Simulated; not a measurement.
Lattice parameter c (Å) of solids drawn from the class of elemental solids other than molecular ones, at two levels: PBE (PAW), and HSE06 (PAW).

```json
[
 {"solid": "hcp Re", "PBE": "4.482", "HSE06": "4.454", "shift (%)": "-0.62"},
 {"solid": "hcp Tl", "PBE": "5.646", "HSE06": "5.618", "shift (%)": "-0.50"},
 {"solid": "hcp Hf", "PBE": "5.068", "HSE06": "5.071", "shift (%)": "+0.06"},
 {"solid": "hcp Zr", "PBE": "5.169", "HSE06": "5.118", "shift (%)": "-0.99"},
 {"solid": "hcp Os", "PBE": "4.346", "HSE06": "4.302", "shift (%)": "-1.01"},
 {"solid": "hcp Zn", "PBE": "5.032", "HSE06": "5.196", "shift (%)": "+3.26"},
 {"solid": "hcp Ru", "PBE": "4.292", "HSE06": "4.236", "shift (%)": "-1.30"},
 {"solid": "hcp Mg", "PBE": "5.187", "HSE06": "5.133", "shift (%)": "-1.04"},
 {"solid": "hcp Ti", "PBE": "4.650", "HSE06": "4.643", "shift (%)": "-0.15"},
 {"solid": "double-hcp La", "PBE": "12.086", "HSE06": "12.192", "shift (%)": "+0.88"}
]
```

The shifts run from -1.30 % to +3.26 %, with a median of -0.56 %.

Over all 10 rows HSE06 is the larger in 3.

The HSE06 runs used coarser k-meshes than the PBE runs (hcp Zr: 9×9×6 against 18×18×12; hcp Zn: 12×12×6 against 24×24×12). The c axis of hcp metals is sensitive to the mesh, so part of each shift can come from it, and the sign of the smallest ones isn't settled.

The program's runs of these crystals have no spin polarisation. A magnetic state wasn't tried for hcp Ti with meta-GGA or hybrid levels, which favour moments.

Spin–orbit coupling is left out, also for the solids with elements from indium on (hcp Re, hcp Tl, hcp Hf, hcp Os, double-hcp La); its size isn't shown.

Caveats: PBE's cell of hcp Tl is about a tenth larger than the published one, a known overestimate of this functional. The program's density-functional and Hartree–Fock values are scalar-relativistic unless marked +SOC, with PAW data made under PBE.

The program is an electronic-structure code.
